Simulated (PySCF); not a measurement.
The multiplicity was assumed; other spin states weren't computed. The geometry has D3d symmetry (within 0.05 Å) and had no frequency check at the DFT level, so a distortion to lower symmetry isn't ruled out.

Delta-SCF ions had no search for a lower state. Excitations are Tamm–Dancoff values on a coarser integration grid. The basis has no diffuse functions, so Rydberg states are missing or too high.

Z-matrix (Å, degrees):
```
C
C 1 1.4397
C 1 1.4397 2 108.54
C 1 1.4397 2 108.53 3 -117.78
C 2 1.4445 1 109.15 3 -2.15
C 5 1.3998 2 105.91 1 116.37
C 4 1.4449 1 109.13 2 119.87
C 7 1.3998 4 106.01 1 -116.45
C 8 1.4445 7 105.91 4 111.49
C 9 1.4397 8 109.15 7 -116.37
C 10 1.4397 9 108.54 8 2.15
C 10 1.4397 9 108.53 8 119.93
C 3 1.4449 1 109.16 2 2.17
C 13 1.3996 3 105.88 1 -116.33
C 11 1.4449 10 109.16 9 -2.17
C 15 1.3996 11 105.88 10 116.33
C 3 1.4458 1 109.16 2 -119.94
C 17 1.3994 3 105.93 1 116.37
C 11 1.4458 10 109.16 9 119.94
C 19 1.3994 11 105.93 10 -116.37
```
Charge 0, multiplicity 1.

**Question.** Give the HOMO, LUMO, T1 excitation (TDA), S1–T1 gap (TDA), vertical ionisation energy (Delta-SCF), total energy, HOMO–LUMO gap and S1 excitation (TDA) at the level PySCF with CAM-B3LYP-D3(BJ)/def2-SVP.

**Answer.** 
```yaml
HOMO: -6.69 eV
LUMO: -2.41 eV
T1 excitation (TDA): 0.79 eV
S1–T1 gap (TDA): 0.50 eV
vertical ionisation energy (Delta-SCF): 7.34 eV
total_energy: -760.5122 Ha
HOMO–LUMO gap: 4.27 eV
S1 excitation (TDA): 1.30 eV
```
